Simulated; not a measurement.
Pulling on the Al1–H2 bond in AlH (multiplicity 1 held). Energies count from the point at 1.662 Å.


Signs of static correlation in cc-pV(T+d)Z, with CASSCF(4,5), from runs.

```csv
R (Å),T1 of restricted CCSD,⟨S²⟩ of UHF,largest double amplitude of restricted CCSD,weight of the CASSCF reference in MRCISD,CASSCF natural occupations
1.330,0.013,0.294,0.107,0.974,1.99 1.85 0.07 0.07 0.01
1.496,0.013,0.230,0.101,0.973,1.98 1.86 0.07 0.07 0.02
1.662,0.013,0.162,0.093,0.973,1.98 1.86 0.07 0.07 0.02
1.828,0.014,0.092,0.083,0.972,1.97 1.87 0.07 0.07 0.03
1.994,0.016,?,0.088,0.972,1.96 1.87 0.06 0.06 0.04
2.244,0.021,0.000,0.122,0.971,1.94 1.87 0.07 0.06 0.06
2.493,0.031,0.227,0.161,0.970,1.92 1.87 0.10 0.06 0.06
2.909,0.056,0.703,0.240,0.969,1.91 1.81 0.18 0.05 0.05
3.324,0.097,0.891,?,0.966,1.90 1.70 0.30 0.05 0.05
3.823,0.162,0.976,0.543,0.963,1.91 1.50 0.49 0.05 0.05
4.488,0.249,1.009,0.864,0.961,1.91 1.26 0.74 0.05 0.05
5.319,0.311,1.018,1.166,0.961,1.91 1.10 0.90 0.05 0.05
6.648,0.334,1.020,1.332,0.961,1.91 1.02 0.98 0.05 0.05
```

**Question.** Fill in the missing entries.

**Answer.** 
- 1.994, ⟨S²⟩ of UHF: 0.021
- 3.324, largest double amplitude of restricted CCSD: 0.350

Doubts at one or more of the structures used: a restricted determinant that unrestricted orbitals would lower (R-CCSD(T)/cc-pV(T+d)Z); T1 above 0.05 (R-CCSD(T)/cc-pV(T+d)Z, U-CCSD(T)/cc-pV(T+d)Z); other coupled-cluster roots lie near (R-CCSD(T)/cc-pV(T+d)Z); a spin-contaminated determinant (U-CCSD(T)/cc-pV(T+d)Z); the program's own flag: large difference (U-CCSD(T)/cc-pV(T+d)Z).
